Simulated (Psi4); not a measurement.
# C3H4 (cyclopropene): FNO-CCSD(T)/cc-pVDZ (occ tolerance 1e-05, sweep point 5), part 2 of 2

Psi4 1.11. The steps go on from the part before.

### Step 3. The distorted shape

Input file calc.inp:

```
memory 1600 MB

molecule {
  0 1
  C     -0.666762    -0.505939    -0.849710
  C      0.300298     0.301031    -1.114300
  C      0.426428    -0.454219     0.173400
  H     -1.609762    -0.948929    -1.120120
  H      0.755988     1.025191    -1.767410
  H      0.170440     0.318020     1.592540
  H      1.135338    -1.279609     0.247350
  units angstrom
  symmetry c1
}

set basis cc-pVDZ
set puream true
set scf_type pk
set num_frozen_docc 3
set occ_tolerance 1e-05

energy("fno-ccsd(t)")
```

Launch:

```bash
psi4 -n 1 calc.inp calc.out
```

calc.out:

```text
Psi4 1.11 release

   => Loading Basis Set <=

    Name: CC-PVDZ
    Role: ORBITAL
    Keyword: BASIS

         ---------------------------------------------------------
                                   SCF
                              RHF Reference
                        1 Threads,   1525 MiB Core
         ---------------------------------------------------------

  ==> Geometry <==

    Molecular point group: c1
    Full point group: C1

    Geometry (in Angstrom), charge = 0, multiplicity = 1:

       Center              X                  Y                   Z               Mass
    ------------   -----------------  -----------------  -----------------  -----------------
         C           -0.696116753458    -0.286066583067    -0.286571712106    12.000000000000
         C            0.270943246542     0.520903416933    -0.551161712106    12.000000000000
         C            0.397073246542    -0.234346583067     0.736538287894    12.000000000000
         H           -1.639116753458    -0.729056583067    -0.556981712106     1.007825032230
         H            0.726633246542     1.245063416933    -1.204271712106     1.007825032230
         H            0.141085246542     0.537892416933     2.155678287894     1.007825032230
         H            1.105983246542    -1.059736583067     0.810488287894     1.007825032230

  Running in c1 symmetry.

  Rotational constants: A =      0.95810  B =      0.67904  C =      0.45441 [cm^-1]
  Rotational constants: A =  28722.99110  B =  20357.10487  C =  13622.74029 [MHz]
  Nuclear repulsion =   62.560162934988284

  Charge       = 0
  Multiplicity = 1
  Electrons    = 22
  Nalpha       = 11
  Nbeta        = 11

  ==> Algorithm <==

  SCF Algorithm Type is PK.
  DIIS enabled.
  MOM disabled.
  Fractional occupation disabled.
  Guess Type is SAD.
  Energy threshold   = 1.00e-08
  Density threshold  = 1.00e-08
  Integral threshold = 1.00e-12

  ==> Primary Basis <==

  Basis Set: CC-PVDZ
    Blend: CC-PVDZ
    Number of shells: 30
    Number of basis functions: 62
    Number of Cartesian functions: 65
    Spherical Harmonics?: true
    Max angular momentum: 2

  ==> Integral Setup <==

  Using in-core PK algorithm.
   Calculation information:
      Number of atoms:                   7
      Number of AO shells:              30
      Number of primitives:             86
      Number of atomic orbitals:        65
      Number of basis functions:        62

      Integral cutoff                 1.00e-12
      Number of threads:                 1

  Performing in-core PK
  Using 3816162 doubles for integral storage.
  We computed 108345 shell quartets total.
  Whereas there are 108345 unique shell quartets.

  ==> DiskJK: Disk-Based J/K Matrices <==

    J tasked:                  Yes
    K tasked:                  Yes
    wK tasked:                  No
    Memory [MiB]:             1144
    Schwarz Cutoff:          1E-12

  Minimum eigenvalue in the overlap matrix is 1.7731570143E-03.
  Reciprocal condition number of the overlap matrix is 3.5489228244E-04.
    Using symmetric orthogonalization.

  ==> Pre-Iterations <==

  SCF Guess: Superposition of Atomic Densities via on-the-fly atomic UHF (no occupation information).

   -------------------------
    Irrep   Nso     Nmo
   -------------------------
     A         62      62
   -------------------------
    Total      62      62
   -------------------------

  ==> Iterations <==

                        Total Energy        Delta E     RMS |[F,P]|

   @RHF iter SAD:  -115.10647543570421   -1.15106e+02   0.00000e+00
   @RHF iter   1:  -115.69672306688508   -5.90248e-01   4.47597e-03 DIIS/ADIIS
   @RHF iter   2:  -115.74303974852586   -4.63167e-02   2.17930e-03 DIIS/ADIIS
   @RHF iter   3:  -115.75312840993459   -1.00887e-02   3.92396e-04 DIIS/ADIIS
   @RHF iter   4:  -115.75381201097063   -6.83601e-04   1.09339e-04 DIIS/ADIIS
   @RHF iter   5:  -115.75385076040442   -3.87494e-05   3.32866e-05 DIIS
   @RHF iter   6:  -115.75385651903120   -5.75863e-06   6.73580e-06 DIIS
   @RHF iter   7:  -115.75385679296659   -2.73935e-07   1.34840e-06 DIIS
   @RHF iter   8:  -115.75385680613115   -1.31646e-08   3.69719e-07 DIIS
   @RHF iter   9:  -115.75385680743543   -1.30427e-09   1.12898e-07 DIIS
   @RHF iter  10:  -115.75385680754944   -1.14014e-10   2.82915e-08 DIIS
   @RHF iter  11:  -115.75385680755647   -7.03437e-12   5.80077e-09 DIIS
  Energy and wave function converged.

  ==> Post-Iterations <==

    Orbital Energies [Eh]
    ---------------------

    Doubly Occupied:

       1A    -11.296307     2A    -11.266388     3A    -11.264227
       4A     -1.177303     5A     -0.805173     6A     -0.779225
       7A     -0.686011     8A     -0.548362     9A     -0.477263
      10A     -0.435814    11A     -0.338571

    Virtual:

      12A      0.157412    13A      0.159328    14A      0.209120
      15A      0.211939    16A      0.244457    17A      0.324218
      18A      0.368101    19A      0.431556    20A      0.533336
      21A      0.630523    22A      0.656877    23A      0.682977
      24A      0.684002    25A      0.737522    26A      0.786595
      27A      0.833019    28A      0.844543    29A      0.878366
      30A      0.909304    31A      0.931500    32A      1.014189
      33A      1.187167    34A      1.210013    35A      1.231318
      36A      1.244160    37A      1.308283    38A      1.388483
      39A      1.498380    40A      1.530638    41A      1.549514
      42A      1.560508    43A      1.693665    44A      1.749328
      45A      1.843855    46A      1.853056    47A      1.898596
      48A      1.946893    49A      1.967952    50A      2.104017
      51A      2.105349    52A      2.170154    53A      2.225945
      54A      2.257940    55A      2.376159    56A      2.450464
      57A      2.517462    58A      2.528304    59A      2.718261
      60A      2.850738    61A      3.039420    62A      3.443227

    Final Occupation by Irrep:
              A
    DOCC [    11 ]
    NA   [    11 ]
    NB   [    11 ]

  @RHF Final Energy:  -115.75385680755647

   => Energetics <=

    Nuclear Repulsion Energy =             62.5601629349882842
    One-Electron Energy =                -278.4787546371226199
    Two-Electron Energy =                 100.1647348945778617
    Total Energy =                       -115.7538568075564740

Computation Completed

Properties will be evaluated at   0.000000,   0.000000,   0.000000 [a0]

Properties computed using the SCF density matrix

 Multipole Moments:

 ------------------------------------------------------------------------------------
     Multipole            Electronic (a.u.)      Nuclear  (a.u.)        Total (a.u.)
 ------------------------------------------------------------------------------------

 L = 1.  Multiply by 2.5417464519 to convert [e a0] to [Debye]
 Dipole X            :         -0.4119418            0.3136632           -0.0982786
 Dipole Y            :         -0.1000504           -0.0054723           -0.1055227
 Dipole Z            :         -1.8105098            1.1295693           -0.6809404
 Magnitude           :                                                    0.6960414

 ------------------------------------------------------------------------------------

	total time  =          2 seconds =       0.03 minutes
 MINTS: Wrapper to libmints.

   Calculation information:
      Number of threads:                 1
      Number of atoms:                   7
      Number of AO shells:              30
      Number of SO shells:              30
      Number of primitives:             86
      Number of atomic orbitals:        65
      Number of basis functions:        62

      Number of irreps:                  1
      Integral cutoff                 1.00e-12
      Number of functions per irrep: [  62 ]

 OEINTS: Overlap, kinetic, potential, dipole, and quadrupole integrals
         stored in file 35.

      Computing two-electron integrals...done
      Computed 1892852 non-zero two-electron integrals.
        Stored in file 33.

        *******************************************************
        *                                                     *
        *               Frozen Natural Orbitals               *
        *                                                     *
        *******************************************************

        ==> Transform (OV|OV) integrals <==

	Presorting SO-basis two-electron integrals.
	Sorting File: SO Ints (nn|nn) nbuckets = 1
	Constructing frozen core operators
	Starting first half-transformation.
	Sorting half-transformed integrals.
	First half integral transformation complete.
	Starting second half-transformation.
	Two-electron integral transformation complete.

        ==> Build MP2 amplitudes, OPDM, and NOs <==

        OS MP2 correlation energy:            -0.309129429548
        SS MP2 correlation energy:            -0.096896642299
        MP2 correlation energy:               -0.406026071847
      * MP2 total energy:                   -116.159882879404

        Cutoff for significant NO occupancy: 1.000e-05

        No. virtuals per irrep (original):  [  51 ]
        No. virtuals per irrep (truncated): [  51 ]

        Retaining 51 of 51 virtual orbitals.

	total time  =          1 seconds =       0.02 minutes

        ==> Transform all two-electron integrals <==

	Presorting SO-basis two-electron integrals.
	Sorting File: SO Ints (nn|nn) nbuckets = 1
	Constructing frozen core operators
	Starting first half-transformation.
	Sorting half-transformed integrals.
	First half integral transformation complete.
	Starting second half-transformation.
	Two-electron integral transformation complete.

	total time  =          1 seconds =       0.02 minutes

        **********************************************************
        *                                                        *
        *                   CCSD Integral Sort                   *
        *                                                        *
        **********************************************************

        CC integral sort will use                     80.49 mb

        Number of (ab|cd) temporary files:                2
        Number of (ab|ci) temporary files:                3
        Starting temporary file number:                 270

        Initial sort........done.

        Sort (IJ|KL)........done.
        Sort (IJ|KA) 1/2....done.
        Sort (IJ|KA) 2/2....done.
        Sort (IA|JB)........done.
        Sort (IJ|AB)........done.
        Sort (IA|BC) 1/3....done.
        Sort (IA|BC) 2/3....done.
        Sort (IA|BC) 3/3....done.
        Sort (AB|CD) 1/2....done.
        Sort (AB|CD) 2/2....done.

	total time  =          0 seconds =       0.00 minutes

        *****************************************************
        *                                                   *
        *                       CCSD                        *
        *                                                   *
        *****************************************************

  ==> Input parameters <==

        Freeze core orbitals?                 yes
        Use frozen natural orbitals?          yes
        r_convergence:                  1.000e-07
        e_convergence:                  1.000e-06
        Number of DIIS vectors:                 8
        Number of frozen core orbitals:         3
        Number of active occupied orbitals:     8
        Number of active virtual orbitals:     51
        Number of frozen virtual orbitals:      0

  ==> Memory <==

        available memory =                           1525.88 mb
        minimum memory requirements for CCSD =          3.86 mb
        (T) algorithm:                                  2.76 mb (low-memory)
        memory requirements for CCSD(T) =               2.76 mb

  ==> Define tiling <==

        v(ab,cd) diagrams will be evaluated in   1 blocks.
        v(ab,ci) diagrams will be evaluated in   1 blocks over ov2.
        v(ab,ci) diagrams will be evaluated in   1 blocks over ov.

  Allocate cpu memory (    17.28 mb).....done.
  Initialize cpu memory..................done.

  ==> MP4(SDQ) <==

        1st-order doubles amplitudes...............done.
        MP2 energy.................................done.
        MP3 energy.................................done.
        2nd-order singles and doubles amplitudes...done.
        MP4(SD)....................................done.
        MP4(Q).....................................done.

  Begin singles and doubles coupled cluster iterations

   Iter  DIIS          Energy       d(Energy)          |d(T)|     time
      0   0 1   -0.4340715391   -0.4340715391    0.0224806129        0
      1   1 1   -0.4367067740   -0.0026352349    0.0118240336        0
      2   2 1   -0.4388989194   -0.0021921455    0.0062454871        0
      3   3 1   -0.4388959030    0.0000030165    0.0010544641        0
      4   4 1   -0.4388316602    0.0000642428    0.0004253604        1
      5   5 1   -0.4388300106    0.0000016495    0.0001137516        0
      6   6 1   -0.4388360199   -0.0000060093    0.0000341008        0
      7   7 1   -0.4388363946   -0.0000003747    0.0000103178        0
      8   8 1   -0.4388357749    0.0000006197    0.0000032004        1
      9   8 2   -0.4388358508   -0.0000000759    0.0000012022        0
     10   8 3   -0.4388358564   -0.0000000056    0.0000005457        0
     11   8 4   -0.4388358566   -0.0000000002    0.0000001741        0
     12   8 5   -0.4388358561    0.0000000005    0.0000000675        0

  CCSD iterations converged!

        T1 diagnostic:                         0.012445047949
        D1 diagnostic:                         0.038254823779

        OS MP2 FNO correction:                 0.000000000000
        SS MP2 FNO correction:                -0.000000000000
        MP2 FNO correction:                    0.000000000000

        OS MP2 correlation energy:            -0.309129429548
        SS MP2 correlation energy:            -0.096896642299
        MP2 correlation energy:               -0.406026071847
      * MP2 total energy:                   -116.159882879404

        OS MP2.5 correlation energy:          -0.325386381586
        SS MP2.5 correlation energy:          -0.093538385607
        MP2.5 correlation energy:             -0.418924767193
      * MP2.5 total energy:                 -116.172781574750

        OS MP3 correlation energy:            -0.341643333624
        SS MP3 correlation energy:            -0.090180128916
        MP3 correlation energy:               -0.431823462540
      * MP3 total energy:                   -116.185680270096

        OS MP4(SDQ) correlation energy:       -0.349710425773
        SS MP4(SDQ) correlation energy:       -0.081151663800
        MP4(SDQ) correlation energy:          -0.437271584022
      * MP4(SDQ) total energy:              -116.191128391579

        OS CCSD correlation energy:           -0.353111877787
        SS CCSD correlation energy:           -0.085723978323
        CCSD correlation energy:              -0.438835856110
      * CCSD total energy:                  -116.192692663667

  Total time for CCSD iterations:        1.61 s (user)
                                         0.76 s (system)
                                            2 s (total)

  Time per iteration:                    0.12 s (user)
                                         0.06 s (system)
                                         0.17 s (total)

	total time  =          3 seconds =       0.05 minutes

        ==> Resort (ov|vv) integrals for low-memory (T) computation <==

        *******************************************************
        *                                                     *
        *                      CCSD(T)                        *
        *                                                     *
        *******************************************************

        Using low-memory algorithm.

        num_threads:                      1
        available memory:        1525.88 mb
        memory requirements:        2.76 mb

        Number of abc combinations: 23426

        Computing (T) correction...

        % complete  total time
              10.0         0 s
              20.0         0 s
              30.0         0 s
              40.0         1 s
              50.0         1 s
              60.0         1 s
              70.0         2 s
              80.0         2 s
              90.0         2 s

        (T) energy                            -0.017925391570

        CCSD(T) correlation energy            -0.456761247681
      * CCSD(T) total energy                -116.210618055237

	total time  =          2 seconds =       0.03 minutes

    Psi4 run time: 0:00:11.12
```

Wall time 13 s (1 thread of AMD EPYC 7R43 (Zen 3), shared host); peak memory 0.32 GiB.

### Step 4. What came out

The summary covers parts 1 to 2.

At FNO-CCSD(T)/cc-pVDZ (occ tolerance 1e-05, sweep point 5), 3 core orbitals frozen:

```
                                                         quantity          value
                                        first shape: total energy  -116.27841 Eh
                 first shape: HOMO energy (Hartree–Fock orbitals)       -9.69 eV
                 first shape: LUMO energy (Hartree–Fock orbitals)        4.63 eV
               first shape: HOMO–LUMO gap (Hartree–Fock orbitals)       14.32 eV
         first shape: correlation energy (3 core orbitals frozen)     -445.4 mEh
                                      first shape: (T) correction     -15.92 mEh
                                       first shape: T1 diagnostic          0.009
                                    distorted shape: total energy  -116.21062 Eh
             distorted shape: HOMO energy (Hartree–Fock orbitals)       -9.21 eV
             distorted shape: LUMO energy (Hartree–Fock orbitals)        4.28 eV
           distorted shape: HOMO–LUMO gap (Hartree–Fock orbitals)       13.50 eV
     distorted shape: correlation energy (3 core orbitals frozen)     -456.8 mEh
                                  distorted shape: (T) correction     -17.93 mEh
                                   distorted shape: T1 diagnostic          0.012
energy change with the C3–H6 bond stretched from 1.091 to 1.636 Å       1.845 eV
```

**Reading.** With the C3–H6 bond stretched from 1.091 to 1.636 Å the energy rises by 1.84 eV (43 kcal/mol). The first shape isn't relaxed at this level, so the change isn't measured from a minimum. The triples (first shape) make up 3.6 % of the correlation energy. The triples (distorted shape) make up 3.9 % of the correlation energy.
